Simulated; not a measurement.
Input (CCSD(T)/STO-3G):

Input:
```yaml
crystal:
  periodic: [false, false, false]
  atoms:
    - {symbol: C, position_ang: [0.01220741, -0.07367186, -1.09843497]}
    - {symbol: Cl, position_ang: [-0.00676974, 0.02757824, 0.64005061]}
    - {symbol: H, position_ang: [-0.00895604, 1.00453448, -1.40635815]}
    - {symbol: H, position_ang: [0.96129142, -0.49472735, -1.43294956]}
    - {symbol: H, position_ang: [-0.91049423, -0.53660614, -1.45094277]}
basis:
  gaussian:
    orbitals: STO-3G
total_charge: 1
magnetization: {spin_polarized: true, initial_magnetization: 1}
correlation: {method: ccsd_t, electrons: outside_noble_gas}
```

End of the output:

```
mean field evaluation 128: about -13421.8633 eV, gradient 2.8e0 eV
mean field evaluation 160: about -13419.5994 eV, gradient 8.8e-4 eV
mean field -13425.10136618 eV, -493.3633753465 hartree, gradient 1.1e-6 eV, S^2 0.752753; 9 other end points of the search recorded, 0 dependent functions left out
determinant -13425.10136618 eV, -493.3633753465 hartree, with singles and doubles -13427.36344634 eV, -493.4465052591 hartree
determinant -13424.98070127 eV, -493.3589409931 hartree, with singles and doubles -13427.20973205 eV, -493.4408563633 hartree
determinant -13421.93484111 eV, -493.2470076967 hartree, with singles and doubles -13423.92964302 eV, -493.3203153145 hartree
determinant -13425.10136618 eV, -493.3633753465 hartree, with singles and doubles -13427.36316736 eV, -493.4464950070 hartree
determinant -13424.98070127 eV, -493.3589409931 hartree, with singles and doubles -13427.20946673 eV, -493.4408466127 hartree
6 core orbitals not correlated
reference -13425.10136618 eV, -493.3633753465 hartree; 7, 6 occupied and 4, 5 virtual orbitals, 204 factors
second order -1.64713030 eV of doubles, -0.00000000 eV of singles
coupled cluster: 0.04 GiB planned
cycle   1  -2.26179772 eV  change    3.5e-6 eV  update   1.9e-6
perturbative correction -0.01731111 eV, -0.0006361714 hartree
Total energy: -13427.38047501 eV, -493.4471310512 hartree
```
